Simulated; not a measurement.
System: C2F2N, charge 0, multiplicity 2. It need not be the lowest isomer of its formula. 
Structure (B3LYP-D3(BJ)/def2-TZVP minimum search):
```
C
F 1 1.3140
F 1 1.3140 2 113.39
C 1 1.3797 2 121.95 3 161.65
N 4 1.1633 3 152.19 1 171.41
```
Charge 0, spin multiplicity 2.

Basis-set convergence of Hartree-Fock and CCSD(T) correlation energies (hartree) with the program. Valence correlation only, unless marked. Open shells are spin-unrestricted. No spin-orbit coupling. No relativistic terms.

The UHF reference is spin-contaminated (<S^2> 0.22 over the pure value in the largest basis). 

```tsv
basis	functions	E(HF)	E(corr, CCSD(T))
cc-pVDZ	70	-329.00651	-0.78495
cc-pVTZ	150	?	?
```

Task: Fill in the missing entries.

Result: 
- cc-pVTZ, E(HF): -329.10953
- cc-pVTZ, E(corr, CCSD(T)): -1.00128
